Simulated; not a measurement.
# SiC (singlet): trial inputs and their diagnosis at distance Si1–C2 = 3.610 Å

3 inputs are run for SiC (singlet) as typed; the log has to tell whether the result can be used and what must change.

Computed with an electronic-structure code, Gaussian basis. Level: the settings change from run to run.

## Step 1: The geometry

The geometry derives from a PBE0/def2-TZVP stationary point (not a proven minimum). One bond is set to the value named and the two fragments are kept rigid.

2 atoms, charge 0, spin multiplicity 1.

Atoms are counted from 1 here; the program's logs count them from 0.

No contacts short enough for the rule that draws bonds.

## Step 2: Input 1

in.yaml

```yaml
crystal:
  periodic: [false, false, false]
  atoms:
    - {symbol: Si, position_ang: [0.000000, 0.000000, 0.000000]}
    - {symbol: C, position_ang: [0.000000, 0.000000, 3.610000]}
basis:
  gaussian: {orbitals: def2-TZVP}
magnetization: {spin_polarized: false}
hamiltonian: {xc: hf}
symmetry: c1
output: {orbitals: {seedname: orbitals}}
```

The run is started by

```sh
$ dft run in.yaml --threads 1 --pin off --events-out ev --progress --plain --max-ram 2393MiB
```

The program printed:

```text
Error: YAML parse error: error: line 10 column 1: unknown field `symmetry`, expected one of crystal, accuracy, basis, kpoints, hamiltonian, magnetization, projection, total_charge, correlation, batch, efield, external_charges, scf, relax, neb, saddle, md, ramp, phonons, dielectric, real_time, elastic, magnetic_configurations, gw, evaluate, workflow, output, checkpoint, execution
  --> <input>:10:1
   |
 8 | magnetization: {spin_polarized: false}
 9 | hamiltonian: {xc: hf}
10 | symmetry: c1
   | ^ unknown field `symmetry`, expected one of crystal, accuracy, basis, kpoints, hamiltonian, magnetization, projection, total_charge, correlation, batch, efield, external_charges, scf, relax, neb, saddle, md, ramp, phonons, dielectric, real_time, elastic, magnetic_configurations, gw, evaluate, workflow, output, checkpoint, execution
11 | output: {orbitals: {seedname: orbitals}}
   |
```

Run time: 0.03 s. Hardware: 1 thread of Arm Neoverse V2, shared host.

What is wrong: The run was refused. The input holds a key that the program doesn't read here. Cure: remove it or spell it as the reference does.

## Step 3: Input 2

in.yaml

```yaml
crystal:
  periodic: [false, false, false]
  atoms:
    - {symbol: Si, position_ang: [0.000000, 0.000000, 0.000000]}
    - {symbol: C, position_ang: [0.000000, 0.000000, 3.610000]}
basis:
  gaussian: {orbitals: cc-pVDZ}
magnetization: {spin_polarized: true, initial_magnetization: 1}
correlation: {method: ccsdt_q_b, electrons: outside_noble_gas}
```

The command is unchanged.

The program printed:

```text
Error: a molecule whose nuclei and cores have a total charge of 20 cannot have a net charge of 0 together with 1 unpaired electrons
```

Run time: 0.03 s. Hardware: 1 thread of Arm Neoverse V2, shared host.

What is wrong: The run was refused. The number of unpaired electrons doesn't fit the electron count. Fix: make charge and initial_magnetization agree.

## Step 4: Input 3

in.yaml

```yaml
crystal:
  periodic: [false, false, false]
  atoms:
    - {symbol: Si, position_ang: [0.000000, 0.000000, 0.000000]}
    - {symbol: C, position_ang: [0.000000, 0.000000, 3.610000]}
basis:
  gaussian: {orbitals: "6-31G*"}
magnetization: {spin_polarized: false, initial_magnetization: 1}
correlation: {active_space: {window: {electrons: 6, orbitals: 5}, states: [{multiplicity: 1, weights: [1, 0.5]}, {multiplicity: 3, weights: [1]}], root: 1}}
output: {forces: true}
```

Launched as before.

The program printed:

```text
Error: a molecule whose nuclei and cores have a total charge of 20 cannot have a net charge of 0 together with 1 unpaired electrons
```

Run time: 0.03 s. Hardware: 1 thread of Arm Neoverse V2, shared host.

**Diagnosis.** The run was refused. The number of unpaired electrons doesn't fit the electron count. Fix: make charge and initial_magnetization agree.

## Step 5: How the runs ended

```csv
input,level,ended,cause,time
1,HF/def2-TZVP,refused,the input holds a key that the program doesn't read here,0.03 s
2,CCSDT(Q)/B on UHF/cc-pVDZ,refused,the number of unpaired electrons doesn't fit the electron count,0.03 s
3,"CASSCF(6,5)/6-31G*",refused,the number of unpaired electrons doesn't fit the electron count,0.03 s
```

3 refused.
